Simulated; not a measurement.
Born–Oppenheimer molecular dynamics of F2H2Si (5 atoms, charge 0, multiplicity 1). It goes on from the last frame of an earlier run, with new velocities.

All numbers below come from RKS PBE/def2-SVP.

```yaml
ensemble: NVT, Langevin thermostat
time_step: 0.5 fs
steps_asked: 250
set_temperature: 300 K
friction: 0.01 /fs
temperature_schedule: 62 steps to 300 K, then 188 steps to 900 K
seed: 599007
```

Frames 10 fs apart, positions in Å, forces in eV/Å.

Velocities at 5.0 fs (Å/ps):

```
Si -0.30 -2.13 1.85
H 0.93 -15.38 -6.81
F 2.65 3.27 -3.74
F -0.69 0.07 1.01
H -7.79 7.29 30.48
```

```xyz
5
Properties=species:S:1:pos:R:3:forces:R:3 time_fs=5.0 energy_less_start_eV=0.065 T=176
Si -0.027 -0.046 0.045 0.43 0.21 -0.89
H -0.055 0.035 1.578 0.14 -0.14 -0.71
F 1.527 0.031 -0.567 -1.15 -0.24 0.74
F -0.741 1.317 -0.540 0.11 -0.49 0.33
H -0.738 -1.262 -0.609 0.46 0.66 0.54
5
Properties=species:S:1:pos:R:3:forces:R:3 time_fs=15.0 energy_less_start_eV=0.087 T=267
Si -0.012 -0.038 0.046 0.24 -0.20 -0.79
H 0.059 -0.104 1.522 0.20 0.36 0.29
F 1.525 0.052 -0.592 -1.16 -0.36 0.46
F -0.756 1.308 -0.521 0.11 -0.33 0.30
H -0.858 -1.260 -0.352 0.62 0.53 -0.26
5
Properties=species:S:1:pos:R:3:forces:R:3 time_fs=25.0 energy_less_start_eV=0.067 T=179
Si 0.022 -0.025 0.039 -0.28 0.73 1.21
H 0.230 0.032 1.499 -0.03 0.14 0.39
F 1.476 0.040 -0.601 1.17 -0.22 -0.79
F -0.762 1.287 -0.475 -0.34 0.40 -0.17
H -0.753 -1.183 -0.290 -0.52 -1.06 -0.64
5
Properties=species:S:1:pos:R:3:forces:R:3 time_fs=35.0 energy_less_start_eV=0.081 T=270
Si 0.048 -0.021 0.046 -0.64 -0.20 1.14
H 0.334 0.275 1.519 -0.35 -0.57 -0.39
F 1.480 0.026 -0.638 1.33 -0.10 -0.81
F -0.765 1.283 -0.437 -0.52 0.36 -0.38
H -0.649 -1.290 -0.454 0.18 0.51 0.43
5
Properties=species:S:1:pos:R:3:forces:R:3 time_fs=45.0 energy_less_start_eV=0.062 T=284
Si 0.050 -0.029 0.067 0.90 0.54 -1.09
H 0.208 0.188 1.553 0.07 -0.36 -0.27
F 1.542 0.029 -0.714 -1.34 -0.04 0.90
F -0.790 1.304 -0.417 0.24 -0.61 0.05
H -0.608 -1.294 -0.477 0.13 0.47 0.42
5
Properties=species:S:1:pos:R:3:forces:R:3 time_fs=55.0 energy_less_start_eV=0.119 T=219
Si 0.078 -0.019 0.076 0.62 1.69 -1.29
H 0.244 -0.012 1.528 0.39 0.29 0.59
F 1.544 0.007 -0.746 -1.41 0.04 0.88
F -0.821 1.312 -0.393 0.91 -1.01 0.39
H -0.676 -1.186 -0.277 -0.51 -1.00 -0.58
5
Properties=species:S:1:pos:R:3:forces:R:3 time_fs=65.0 energy_less_start_eV=0.033 T=276
Si 0.089 0.007 0.057 -1.02 -0.69 0.48
H 0.530 0.029 1.488 -0.28 0.21 0.04
F 1.489 0.022 -0.735 0.37 0.04 -0.66
F -0.830 1.295 -0.362 0.38 -0.19 0.13
H -0.767 -1.240 -0.264 0.56 0.63 0.01
5
Properties=species:S:1:pos:R:3:forces:R:3 time_fs=75.0 energy_less_start_eV=0.111 T=168
Si 0.082 0.004 0.042 -0.53 -0.33 1.98
H 0.591 0.269 1.472 -0.57 -0.46 -0.46
F 1.448 0.031 -0.755 1.32 -0.13 -1.29
F -0.821 1.266 -0.341 -0.56 0.89 -0.42
H -0.768 -1.190 -0.313 0.35 0.04 0.19
5
Properties=species:S:1:pos:R:3:forces:R:3 time_fs=85.0 energy_less_start_eV=0.029 T=335
Si 0.068 -0.008 0.061 1.15 0.68 -0.78
H 0.338 0.200 1.474 0.37 -0.06 0.74
F 1.467 0.041 -0.831 -0.82 -0.11 0.61
F -0.824 1.266 -0.371 -0.30 0.35 -0.30
H -0.661 -1.215 -0.247 -0.40 -0.86 -0.27
5
Properties=species:S:1:pos:R:3:forces:R:3 time_fs=95.0 energy_less_start_eV=0.131 T=378
Si 0.089 -0.035 0.055 -0.15 0.19 -1.80
H 0.217 0.086 1.527 0.47 0.19 0.13
F 1.451 0.044 -0.917 -0.89 -0.03 1.22
F -0.815 1.271 -0.451 0.49 -1.05 0.42
H -0.532 -1.399 -0.277 0.08 0.69 0.03
5
Properties=species:S:1:pos:R:3:forces:R:3 time_fs=105.0 energy_less_start_eV=0.093 T=505
Si 0.127 -0.060 0.014 -0.89 1.02 0.57
H 0.409 0.294 1.516 0.05 -0.48 -1.09
F 1.411 0.038 -0.964 0.50 -0.23 0.09
F -0.790 1.221 -0.501 0.13 -0.83 0.28
H -0.551 -1.405 -0.237 0.20 0.53 0.14
5
Properties=species:S:1:pos:R:3:forces:R:3 time_fs=115.0 energy_less_start_eV=0.152 T=529
Si 0.129 -0.058 -0.034 1.08 -0.08 0.63
H 0.692 0.423 1.215 0.15 -0.17 1.03
F 1.412 -0.020 -1.004 0.47 -0.58 -0.72
F -0.780 1.133 -0.517 -1.59 1.40 -0.81
H -0.652 -1.296 -0.037 -0.11 -0.58 -0.13
```

Of the whole run (125 fs, mean temperature of the second half 376 K): The schedule's set-point averaged 701 K over the second half and the system 376 K, so it lags behind the ramp. A run of 0.12 ps of so small a system gives no equilibrium averages.

The run took 3.6 min on 1 thread of Arm Neoverse V2, with other jobs on the host, peak memory 0.09 GiB.
